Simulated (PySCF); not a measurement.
Screening by computed properties: pick the candidate that meets the target.

All species are isolated and taken at one optimised geometry, non-relativistic unless stated; the electronic structure was computed with PySCF and density fitting.

The conformers computed, where there is a choice (atom-mapped SMILES and torsion angles):
- `[CH3:1][S:2](=[O:3])(=[O:4])[c:5]1[cH:6][cH:7][cH:8][cH:9][cH:10]1`: C1–S2–C5–C6 89°
- `[NH2:1][c:2]1[cH:3][cH:4][cH:5][cH:6][cH:7]1`: H–N1–C2–C3 -161°, H–N1–C2–C3 -22°
- `[F:1][C:2]([F:3])([F:4])[C@:5]12[CH2:6][C@:7]([Cl:8])([CH2:9]1)[CH2:10]2`: F1–C2–C5–C6 -60°

The conformers of `N[SiH2][SiH2]N1CC[C@@H](F)C1` aren't listed.

Problem. Wanted: HOMO energy below -8.4 eV (PBE0/pcSseg-1) and HOMO–LUMO gap above 6.2 eV (PBE0/pcSseg-1), at GFN2-xTB geometries. Which candidate meets both?
A. `FC(F)([C@]12C[C@@](C1)(Cl)C2)F`
B. `Nc1ccccc1`
C. `N[SiH2][SiH2]N1CC[C@@H](F)C1`
D. `CS(=O)(=O)C1=CC=CC=C1`

Solution. A. Computed values:
| species | HOMO energy | HOMO–LUMO gap |
| --- | --- | --- |
| FC(F)([C@]12C[C@@](C1)(Cl)C2)F | -8.68 eV | 9.74 eV |
| CS(=O)(=O)C1=CC=CC=C1 | -8.06 eV | 6.77 eV |
| N[SiH2][SiH2]N1CC[C@@H](F)C1 | -6.61 eV | 6.55 eV |
| Nc1ccccc1 | -5.87 eV | 5.90 eV |

Time and hardware: 4 timed runs behind this (PBE0/pcSseg-1 NMR shielding; inputs of 14 to 22 atoms) needed 11 to 73 s of wall time each, on one thread of Arm Neoverse N1 or Arm Neoverse V1 (where recorded). Some hosts were shared with other jobs.
